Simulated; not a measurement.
Geometry (Å), basis def2-TZVP:
```xyz
2

Li    -0.02405     0.03709     0.85794
H     -0.01524    -0.00239    -0.78318
```

Output of a run of the program:

```
Functional definition: B3LYP
integrals: 0.00 GiB planned
173 factors; their error is unknown
mean field: 0.06 GiB planned
mean field evaluation 1: about -211.7730 eV, gradient 2.6e0 eV
mean field evaluation 2: about -211.8181 eV, gradient 1.9e-1 eV
mean field evaluation 4: about -211.8181 eV, gradient 2.2e-2 eV
mean field evaluation 8: about -211.8181 eV, gradient 7.5e-6 eV
mean field -211.81807802 eV, -7.7841707918 hartree, gradient 8.7e-6 eV, S^2 0.750004; 0 other end points of the search recorded, 0 dependent functions left out
the calculation of the forces begins
reference -211.81829880 eV, -7.7841789051 hartree; 2, 1 occupied and 18, 19 virtual orbitals, 173 factors
relax step   1: F+E_penalty+E_count = -211.82969164 eV  Δ(F+E_penalty+E_count) = +0.000e0 eV  max|allowed force component| = 1.140e0 eV/Å  Δτ_max = 0.0000 Å  (19 SCF iters, accepted)
these checks for a lower state are left out or cut short: starts, cluster_reference, orbital_swaps, neighbouring_geometries, increment
integrals: 0.00 GiB planned
173 factors; their error is unknown
mean field: 0.06 GiB planned
mean field evaluation 16: about -211.9697 eV, gradient 3.6e-5 eV
mean field -211.96970574 eV, -7.7897430079 hartree, gradient 3.6e-5 eV, S^2 0.750002; 0 other end points of the search recorded, 0 dependent functions left out
the calculation of the forces begins
reference -211.96993590 eV, -7.7897514658 hartree; 2, 1 occupied and 18, 19 virtual orbitals, 173 factors
relax step   2: F+E_penalty+E_count = -211.98243350 eV  Δ(F+E_penalty+E_count) = -1.527e-1 eV  max|allowed force component| = 4.566e-1 eV/Å  Δτ_max = 0.1014 Å  (17 SCF iters, accepted)
these checks for a lower state are left out or cut short: starts, cluster_reference, orbital_swaps, neighbouring_geometries, increment
integrals: 0.00 GiB planned
173 factors; their error is unknown
mean field: 0.05 GiB planned
mean field -212.02344788 eV, -7.7917179950 hartree, gradient 1.6e-5 eV, S^2 0.750001; 0 other end points of the search recorded, 0 dependent functions left out
the calculation of the forces begins
reference -212.02368182 eV, -7.7917265920 hartree; 2, 1 occupied and 18, 19 virtual orbitals, 173 factors
relax step   3: F+E_penalty+E_count = -212.05495644 eV  Δ(F+E_penalty+E_count) = -7.252e-2 eV  max|allowed force component| = 2.528e-1 eV/Å  Δτ_max = 0.1088 Å  (17 SCF iters, accepted)
these checks for a lower state are left out or cut short: starts, cluster_reference, orbital_swaps, neighbouring_geometries, increment
integrals: 0.00 GiB planned
173 factors; their error is unknown
mean field: 0.05 GiB planned
mean field -212.02220638 eV, -7.7916723708 hartree, gradient 3.1e-5 eV, S^2 0.750001; 0 other end points of the search recorded, 0 dependent functions left out
the calculation of the forces begins
reference -212.02242988 eV, -7.7916805842 hartree; 2, 1 occupied and 18, 19 virtual orbitals, 173 factors
relax step   4: F+E_penalty+E_count = -212.06939385 eV  Δ(F+E_penalty+E_count) = -1.444e-2 eV  max|allowed force component| = 6.524e-2 eV/Å  Δτ_max = 0.2000 Å  (17 SCF iters, accepted)
these checks for a lower state are left out or cut short: starts, cluster_reference, orbital_swaps, neighbouring_geometries, increment
integrals: 0.00 GiB planned
173 factors; their error is unknown
mean field: 0.05 GiB planned
mean field evaluation 32: about -212.0266 eV, gradient 4.7e-6 eV
mean field -212.02659376 eV, -7.7918336039 hartree, gradient 9.0e-6 eV, S^2 0.750001; 0 other end points of the search recorded, 0 dependent functions left out
the calculation of the forces begins
reference -212.02682032 eV, -7.7918419298 hartree; 2, 1 occupied and 18, 19 virtual orbitals, 173 factors
relax step   5: F+E_penalty+E_count = -212.07406838 eV  Δ(F+E_penalty+E_count) = -4.675e-3 eV  max|allowed force component| = 4.717e-2 eV/Å  Δτ_max = 0.0410 Å  (17 SCF iters, accepted)
these checks for a lower state are left out or cut short: starts, cluster_reference, orbital_swaps, neighbouring_geometries, increment
integrals: 0.00 GiB planned
173 factors; their error is unknown
mean field: 0.05 GiB planned
mean field -212.03010028 eV, -7.7919624662 hartree, gradient 1.2e-5 eV, S^2 0.750001; 0 other end points of the search recorded, 0 dependent functions left out
the calculation of the forces begins
reference -212.03033015 eV, -7.7919709139 hartree; 2, 1 occupied and 18, 19 virtual orbitals, 173 factors
relax step   6: F+E_penalty+E_count = -212.07701022 eV  Δ(F+E_penalty+E_count) = -2.942e-3 eV  max|allowed force component| = 7.949e-3 eV/Å  Δτ_max = 0.0494 Å  (17 SCF iters, accepted)
these checks for a lower state are left out or cut short: starts, cluster_reference, orbital_swaps, neighbouring_geometries, increment
integrals: 0.00 GiB planned
173 factors; their error is unknown
mean field: 0.05 GiB planned
mean field -212.03038174 eV, -7.7919728096 hartree, gradient 5.5e-5 eV, S^2 0.750001; 0 other end points of the search recorded, 0 dependent functions left out
the calculation of the forces begins
reference -212.03061203 eV, -7.7919812726 hartree; 2, 1 occupied and 18, 19 virtual orbitals, 173 factors
relax step   7: F+E_penalty+E_count = -212.07706558 eV  Δ(F+E_penalty+E_count) = -5.536e-5 eV  max|allowed force component| = 3.656e-4 eV/Å  Δτ_max = 0.0072 Å  (13 SCF iters, accepted)
integrals: 0.00 GiB planned
173 factors; their error is unknown
mean field: 0.05 GiB planned
mean field -212.03038174 eV, -7.7919728096 hartree, gradient 5.5e-5 eV, S^2 0.750001; 1 other end points of the search recorded, 0 dependent functions left out
the calculation of the forces begins
reference -212.03061203 eV, -7.7919812726 hartree; 2, 1 occupied and 18, 19 virtual orbitals, 173 factors
Total energy: -212.07729587 eV, -7.7936968721 hartree
Atom 0 at    -0.025731     0.044612     1.170495 Å, force    -0.000002     0.000009     0.000366 eV/Å
Atom 1 at    -0.013562    -0.009911    -1.095740 Å, force     0.000002    -0.000009    -0.000366 eV/Å
Dipole moment:    -0.002477     0.011096     0.461198 e Å
```

Question: Write an input that produces this run.

Answer: One answer among several that fit: 
Input:
```yaml
crystal:
  periodic: [false, false, false]
  atoms:
    - {symbol: Li, position_ang: [-0.02405305, 0.03709185, 0.85793654]}
    - {symbol: H, position_ang: [-0.01524051, -0.00239137, -0.78318214]}
basis:
  gaussian:
    orbitals: def2-TZVP
hamiltonian:
  xc: b3lyp
  dispersion: d3bj
total_charge: 1
magnetization: {spin_polarized: true, initial_magnetization: 1}
relax: {f_tol: 0.002, max_steps: 150}
```
